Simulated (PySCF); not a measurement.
# C3H5N (SMILES C#CNC) at 6 levels

Aim: a comparison of 6 runs (HF/3-21G, HF/def2-SVP, B3LYP/6-31G*, PBE0/def2-SVP, wB97X/6-311G**, M06-2X/pcseg-2) of C3H5N. 

The calculation is run with PySCF 2.14.0.

### Step 1. The molecule

The species is C3H5N (9 atoms), meant as a singlet with charge 0. As SMILES, `C#CNC`. The shape is that of a PBE0-D4/def2-TZVP optimisation.

Bond lengths: C1–C2 1.204 Å, C2–N3 1.338 Å, N3–C4 1.453 Å, C1–H5 1.062 Å, N3–H6 1.009 Å, C4–H7 1.091 Å, C4–H8 1.090 Å, C4–H9 1.096 Å. Some angles: C1–C2–N3 177.6°, C2–N3–C4 118.1°, C2–C1–H5 179.1°, C2–N3–H6 114.2°, C4–N3–H6 114.5°, N3–C4–H7 108.9°, N3–C4–H8 109.0°, N3–C4–H9 113.1°, H7–C4–H8 108.3°, H7–C4–H9 109.1°.

### Step 2. Energy and gradient at HF/3-21G (run 1)

The input, run.py:

```python
# C#CNC
import pyscf.grad
from pyscf import gto

mol = gto.Mole()
mol.atom = '''
C     -1.163693     1.144229    -3.824617
C      0.017574     0.834881    -1.905600
N      1.340950     0.389284     0.201256
C      0.170075    -1.125899     2.168839
H     -2.180177     1.418995    -5.534063
H      2.323040     1.893317     0.838849
H      1.560347    -1.489860     3.646038
H     -0.408748    -2.933044     1.366650
H     -1.491939    -0.219019     3.010145
'''
mol.spin = 0
mol.unit = 'bohr'
mol.verbose = 4
mol.max_memory = 1860
mol.basis = '3-21g'
mol.build()

mf = mol.RHF()
mf.conv_tol = 1e-10
mf.kernel()
if not mf.converged:
    mf = mf.newton().run(mf.mo_coeff, mf.mo_occ)

energy = mf.e_tot
print('E(%s) = %.9f' % ('HF', energy))
grad = mf.Gradients().kernel()
mf.analyze()
```

Run with:

```sh
$ OMP_NUM_THREADS=1 python run.py
```

The program printed:

```text
PySCF version 2.14.0

[... 82 lines left out ...]
Nuclear Repulsion Energy =             105.660976613990371
[... 6 lines left out ...]
MO #1   energy= -15.5083999501535  occ= 2
[... 4 lines left out ...]
MO #6   energy= -1.00918403159142  occ= 2
[... 4 lines left out ...]
MO #11  energy= -0.612030709048988 occ= 2
[... 4 lines left out ...]
MO #16  energy= 0.226819403982205  occ= 0
[... 4 lines left out ...]
MO #21  energy= 0.345436890441106  occ= 0
[... 4 lines left out ...]
MO #26  energy= 0.909125907964492  occ= 0
[... 4 lines left out ...]
MO #31  energy= 1.09815523518799   occ= 0
[... 4 lines left out ...]
MO #36  energy= 1.32130904039851   occ= 0
[... 4 lines left out ...]
MO #41  energy= 1.61483365269786   occ= 0
[... 4 lines left out ...]
MO #46  energy= 3.43077160244148   occ= 0
[... 19 lines left out ...]
pop of  1 C 3pz           0.00756
pop of  2 N 1s            1.99964
pop of  2 N 2s            1.21805
pop of  2 N 3s            0.00178
pop of  2 N 2px           1.48149
pop of  2 N 2py           1.40027
pop of  2 N 2pz           1.20001
pop of  2 N 3px           0.00708
pop of  2 N 3py           0.00469
pop of  2 N 3pz           0.00288
pop of  3 C 1s            1.99970
pop of  3 C 2s            1.00322
pop of  3 C 3s            0.00089
pop of  3 C 2px           1.07655
pop of  3 C 2py           1.04588
pop of  3 C 2pz           0.98992
pop of  3 C 3px           0.00318
pop of  3 C 3py           0.00282
pop of  3 C 3pz           0.00427
pop of  4 H 1s            0.83129
pop of  4 H 2s            0.01390
pop of  5 H 1s            0.76067
pop of  5 H 2s            0.01241
pop of  6 H 1s            0.89220
pop of  6 H 2s            0.01004
pop of  7 H 1s            0.88254
pop of  7 H 2s            0.01066
pop of  8 H 1s            0.91078
pop of  8 H 2s            0.00957
 ** Mulliken atomic charges  **
charge of    0C =     -0.28281
charge of    1C =      0.05920
charge of    2N =     -0.31588
charge of    3C =     -0.12643
charge of    4H =      0.15481
charge of    5H =      0.22691
charge of    6H =      0.09776
charge of    7H =      0.10680
charge of    8H =      0.07966
Dipole moment(X, Y, Z, Debye): -0.09395,  0.32929,  1.81721
```

Wall time 1.8 s (1 thread of Intel Xeon at 2.50GHz (Skylake/Cascade Lake), shared host); peak memory 0.12 GiB.

### Step 3. Energy and gradient at HF/def2-SVP (run 2)

The input, calc.py:

```python
import pyscf.grad
from pyscf import gto, scf

mol = gto.Mole()
mol.atom = '''
C       -0.615800       0.605500      -2.023900
C        0.009300       0.441800      -1.008400
N        0.709600       0.206000       0.106500
C        0.090000      -0.595800       1.147700
H       -1.153700       0.750900      -2.928500
H        1.229300       1.001900       0.443900
H        0.825700      -0.788400       1.929400
H       -0.216300      -1.552100       0.723200
H       -0.789500      -0.115900       1.592900
'''
mol.verbose = 4
mol.basis = 'def2-svp'
mol.max_memory = 1860
mol.spin = 0
mol.build()

mf = scf.RHF(mol)
mf.conv_tol = 1e-10
mf.kernel()
if not mf.converged:
    mf = mf.newton().run(mf.mo_coeff, mf.mo_occ)

e_final = mf.e_tot
print('E(%s) = %.9f' % ('HF', e_final))
grad = mf.Gradients().kernel()
dip = mf.dip_moment()
pop, q = mf.mulliken_pop()
```

Run with:

```sh
$ OMP_NUM_THREADS=1 python calc.py
```

The program printed:

```text
PySCF version 2.14.0

[... 67 lines left out ...]
converged SCF energy = -170.753171635905
[... 12 lines left out ...]
Dipole moment(X, Y, Z, Debye):  0.11730,  0.22941,  1.77990
[... 52 lines left out ...]
pop of  3 C 3dxy          0.00838
pop of  3 C 3dyz          0.01319
pop of  3 C 3dz^2         0.00540
pop of  3 C 3dxz          0.01690
pop of  3 C 3dx2-y2       0.00942
pop of  4 H 1s            0.73749
pop of  4 H 2s            0.17372
pop of  4 H 2px           0.00908
pop of  4 H 2py           0.00516
pop of  4 H 2pz           0.01633
pop of  5 H 1s            0.71498
pop of  5 H 2s            0.07164
pop of  5 H 2px           0.01777
pop of  5 H 2py           0.02128
pop of  5 H 2pz           0.00835
pop of  6 H 1s            0.76266
pop of  6 H 2s            0.17493
pop of  6 H 2px           0.01012
pop of  6 H 2py           0.00416
pop of  6 H 2pz           0.01063
pop of  7 H 1s            0.75867
pop of  7 H 2s            0.16784
pop of  7 H 2px           0.00499
pop of  7 H 2py           0.01492
pop of  7 H 2pz           0.00509
pop of  8 H 1s            0.76383
pop of  8 H 2s            0.18041
pop of  8 H 2px           0.01330
pop of  8 H 2py           0.00588
pop of  8 H 2pz           0.00533
 ** Mulliken atomic charges  **
charge of    0C =     -0.41900
charge of    1C =      0.35172
charge of    2N =     -0.42617
charge of    3C =      0.15201
charge of    4H =      0.05822
charge of    5H =      0.16597
charge of    6H =      0.03750
charge of    7H =      0.04850
charge of    8H =      0.03126
```

It took 10 s on 1 thread of Intel Xeon at 2.50GHz (Skylake/Cascade Lake), shared host; peak memory 0.16 GiB.

Runs 3 to 4 aren't shown in full; the table further down has their settings and results.

### Step 4. Energy and gradient at wB97X/6-311G(d,p) (run 5)

The input, run.py:

```python
# C#CNC
import pyscf.grad
from pyscf import gto, dft

mol = gto.M(
    atom='''
C       -0.615800       0.605500      -2.023900
C        0.009300       0.441800      -1.008400
N        0.709600       0.206000       0.106500
C        0.090000      -0.595800       1.147700
H       -1.153700       0.750900      -2.928500
H        1.229300       1.001900       0.443900
H        0.825700      -0.788400       1.929400
H       -0.216300      -1.552100       0.723200
H       -0.789500      -0.115900       1.592900
''',
    spin=0,
    verbose=4,
    basis='6-311g**',
    max_memory=1860,
)

mf = dft.RKS(mol)
mf.xc = 'wb97x'
mf.conv_tol = 1e-10
mf.grids.level = 5
mf.kernel()
if not mf.converged:
    mf = mf.newton().run(mf.mo_coeff, mf.mo_occ)

e_final = mf.e_tot
print(f'total energy: {e_final:.8f} hartree')
grad = mf.Gradients().kernel()
mf.analyze()
```

Run with:

```sh
$ OMP_NUM_THREADS=1 python run.py
```

The program printed:

```text
PySCF version 2.14.0

[... 104 lines left out ...]
MO #2   energy= -10.2897373990149  occ= 2
[... 9 lines left out ...]
MO #12  energy= -0.507040289308087 occ= 2
[... 9 lines left out ...]
MO #22  energy= 0.222190183327843  occ= 0
[... 9 lines left out ...]
MO #32  energy= 0.588581338864742  occ= 0
[... 9 lines left out ...]
MO #42  energy= 0.878395520357717  occ= 0
[... 9 lines left out ...]
MO #52  energy= 1.42302734277391   occ= 0
[... 9 lines left out ...]
MO #62  energy= 1.8213304838107    occ= 0
[... 9 lines left out ...]
MO #72  energy= 2.42371707079641   occ= 0
[... 9 lines left out ...]
MO #82  energy= 2.79469759853169   occ= 0
[... 9 lines left out ...]
MO #92  energy= 3.56430688870728   occ= 0
[... 9 lines left out ...]
MO #102 energy= 35.7272244969593   occ= 0
[... 75 lines left out ...]
pop of  4 H 2s            0.00834
pop of  4 H 3s            0.00397
pop of  4 H 2px           0.00049
pop of  4 H 2py           0.00027
pop of  4 H 2pz           0.00089
pop of  5 H 1s            0.74221
pop of  5 H 2s            0.00754
pop of  5 H 3s            0.00476
pop of  5 H 2px           0.00156
pop of  5 H 2py           0.00103
pop of  5 H 2pz           0.00029
pop of  6 H 1s            0.87248
pop of  6 H 2s            0.00582
pop of  6 H 3s            0.00237
pop of  6 H 2px           0.00037
pop of  6 H 2py           0.00014
pop of  6 H 2pz           0.00049
pop of  7 H 1s            0.86339
pop of  7 H 2s            0.00594
pop of  7 H 3s            0.00263
pop of  7 H 2px           0.00013
pop of  7 H 2py           0.00069
pop of  7 H 2pz           0.00020
pop of  8 H 1s            0.88960
pop of  8 H 2s            0.00534
pop of  8 H 3s            0.00251
pop of  8 H 2px           0.00064
pop of  8 H 2py           0.00029
pop of  8 H 2pz           0.00017
 ** Mulliken atomic charges  **
charge of    0C =     -0.29530
charge of    1C =      0.04678
charge of    2N =     -0.29204
charge of    3C =     -0.21031
charge of    4H =      0.16145
charge of    5H =      0.24261
charge of    6H =      0.11833
charge of    7H =      0.12703
charge of    8H =      0.10145
Dipole moment(X, Y, Z, Debye):  0.22397,  0.21336,  1.82160
```

It took 1.8 min on 1 thread of Intel Xeon at 2.50GHz (Skylake/Cascade Lake), shared host; peak memory 1 GiB.

### Step 5. Energy and gradient at M06-2X/pcseg-2 (run 6)

The input, run.py:

```python
# C#CNC
import pyscf.grad
from pyscf import gto, dft

mol = gto.M(
    atom='''
C   -0.615800   0.605500  -2.023900
C    0.009300   0.441800  -1.008400
N    0.709600   0.206000   0.106500
C    0.090000  -0.595800   1.147700
H   -1.153700   0.750900  -2.928500
H    1.229300   1.001900   0.443900
H    0.825700  -0.788400   1.929400
H   -0.216300  -1.552100   0.723200
H   -0.789500  -0.115900   1.592900
''',
    charge=0,
    basis='pcseg-2',
    spin=0,
    verbose=4,
    max_memory=1860,
)

calc0 = dft.RKS(mol)
calc0.xc = 'm06-2x'
calc0.conv_tol = 1e-10
calc0.grids.level = 5
calc0.kernel()
if not calc0.converged:
    calc0 = calc0.newton().run(calc0.mo_coeff, calc0.mo_occ)

etot = calc0.e_tot
print('Final energy', etot)
grad = calc0.Gradients().kernel()
calc0.analyze()
```

Run with:

```sh
$ OMP_NUM_THREADS=1 python run.py
```

The program printed:

```text
PySCF version 2.14.0

[... 105 lines left out ...]
MO #3   energy= -10.5586368817524  occ= 2
[... 16 lines left out ...]
MO #20  energy= 0.0951591160760151 occ= 0
[... 16 lines left out ...]
MO #37  energy= 0.385353557129404  occ= 0
[... 16 lines left out ...]
MO #54  energy= 0.99261097940162   occ= 0
[... 16 lines left out ...]
MO #71  energy= 1.41579000895501   occ= 0
[... 16 lines left out ...]
MO #88  energy= 2.02794244932492   occ= 0
[... 16 lines left out ...]
MO #105 energy= 3.29882581396854   occ= 0
[... 16 lines left out ...]
MO #122 energy= 3.80649822247547   occ= 0
[... 16 lines left out ...]
MO #139 energy= 4.31638453955503   occ= 0
[... 16 lines left out ...]
MO #156 energy= 4.76762574929772   occ= 0
[... 16 lines left out ...]
MO #173 energy= 5.69805008077122   occ= 0
[... 16 lines left out ...]
MO #190 energy= 8.3747204087215    occ= 0
[... 163 lines left out ...]
pop of  6 H 3dx2-y2       0.00003
pop of  7 H 1s            0.86245
pop of  7 H 2s            0.00513
pop of  7 H 3s            0.00211
pop of  7 H 2px           0.00015
pop of  7 H 2py           0.00072
pop of  7 H 2pz           0.00031
pop of  7 H 3px           0.00008
pop of  7 H 3py           0.00027
pop of  7 H 3pz           0.00011
pop of  7 H 3dxy          0.00004
pop of  7 H 3dyz          0.00004
pop of  7 H 3dz^2         0.00002
pop of  7 H 3dxz          0.00004
pop of  7 H 3dx2-y2       0.00007
pop of  8 H 1s            0.88882
pop of  8 H 2s            0.00505
pop of  8 H 3s            0.00202
pop of  8 H 2px           0.00059
pop of  8 H 2py           0.00048
pop of  8 H 2pz           0.00028
pop of  8 H 3px           0.00029
pop of  8 H 3py           0.00010
pop of  8 H 3pz           0.00012
pop of  8 H 3dxy          0.00008
pop of  8 H 3dyz          0.00003
pop of  8 H 3dz^2         0.00003
pop of  8 H 3dxz          0.00005
pop of  8 H 3dx2-y2       0.00004
 ** Mulliken atomic charges  **
charge of    0C =     -0.29932
charge of    1C =      0.04441
charge of    2N =     -0.29986
charge of    3C =     -0.21282
charge of    4H =      0.16742
charge of    5H =      0.24928
charge of    6H =      0.12041
charge of    7H =      0.12846
charge of    8H =      0.10202
Dipole moment(X, Y, Z, Debye):  0.21783,  0.17226,  1.78989
```

It took 5.3 min on 1 thread of Intel Xeon at 2.50GHz (Skylake/Cascade Lake), shared host; peak memory 2.8 GiB.

### Step 6. Overview of the runs

```
run                               level  integration grid  energy (Eh)  dipole moment (D)  HOMO energy (eV)  LUMO energy (eV)  wall time
  1                            HF/3-21G                 –  -169.932074               1.85             -8.78              6.17      1.8 s
  2                         HF/def2-SVP                 –  -170.753172               1.80             -9.02              4.62       10 s
  3  B3LYP/6-31G* (spherical functions)                 5  -171.983113               1.75             -5.56              1.59       26 s
  4                       PBE0/def2-SVP                 5  -171.656085               1.89             -6.07              1.36       41 s
  5                      wB97X/6-311G**                 5  -171.986243               1.85             -8.44              3.23    1.8 min
  6                      M06-2X/pcseg-2                 5  -171.984830               1.81             -7.48              0.77    5.3 min
```

### Step 7. Outcome

| quantity | value |
| --- | --- |
| run 6: total energy | -171.98483 Eh |
| run 6: dipole moment | 1.81 D |
| run 6: HOMO energy | -7.48 eV |
| run 6: LUMO energy | 0.77 eV |
| run 6: HOMO–LUMO gap | 8.25 eV |
| run 6: largest force on an atom | 0.739 eV/Å |

What this shows: The dipole moment (its size) runs from 1.75 D (B3LYP/6-31G*) to 1.89 D (PBE0/def2-SVP). The two ends differ in method and basis. The HOMO–LUMO gap runs from 7.15 eV (B3LYP/6-31G*) to 14.95 eV (HF/3-21G). Totals of different functionals can't be ranked against each other. All runs together took 8.4 min, the longest 5.3 min.
